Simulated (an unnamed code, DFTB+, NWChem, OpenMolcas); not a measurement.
**Abstraction of H: C2H2 + C2H3O2 → C2H + C2H4O2**

Species: C2H2 (acetylene) `C#C`, singlet; C2H3O2 `CC([O])=O`, doublet; C2H `[C]#C`, doublet; C2H4O2 (acetic acid) `CC(=O)O`, singlet. A radical takes H: the energy is the difference in strength between the C–H bond broken and the O–H bond made.

Shapes, held fixed at every level: PBE0-D4/def2-TZVP. Flexible molecules stand in one conformer, not always the lowest. Programs: unnamed code, DFTB+ 25.1, NWChem 7.3.0, OpenMolcas 26.06. A level may come from different programs for different species; with the same settings they agree closely. Electronic energies: no zero-point or thermal term.

```tsv
level	kind	ΔE (kJ/mol)
DFTB3-D3(BJ)	semi-empirical	+106.4
HF/STO-3G	Hartree–Fock	+142.8
HF/3-21G	Hartree–Fock	+73.5
HF/def2-SVP	Hartree–Fock	+37.5
B3LYP/6-31G* (Cartesian functions)	global hybrid	+133.7
PBE0/def2-SVP	global hybrid	+105.2
```

PBE0/def2-SVP gives ΔE = +105.2 kJ/mol; the levels span +37.5 to +142.8. The median of the levels is +105.8. No measured value is set beside it here. Spin contamination: C2H3O2 (⟨S²⟩ up to 1.06), C2H (⟨S²⟩ up to 1.27). Open shells run unrestricted. Rows in sets without polarisation functions are far from converged.

The unnamed code was a development build.
